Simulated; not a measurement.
# Rhombohedral A7 As: equilibrium volume per atom by level of theory

Problem. Put these levels in order of the equilibrium volume per atom that they give for rhombohedral A7 As, smallest first: LDA, PBE, PBE-D3(BJ).

Solution. LDA (20.38 Å³/atom), PBE-D3(BJ) (20.88 Å³/atom), PBE (22.79 Å³/atom)

PBE: the cell comes from a level without a dispersion term, which matters for the spacing of layers, chains or molecules. LDA: LDA has no dispersion term either, though it tends to give short spacings of layers, chains or molecules. PBE: for a layered or molecular solid the relaxed cell lies over 5 % above the published volume, where the minimum can be shallow. Cutoffs and k meshes differ between the levels. The program's density-functional and Hartree–Fock values are scalar-relativistic unless marked +SOC, with PAW data made under PBE.
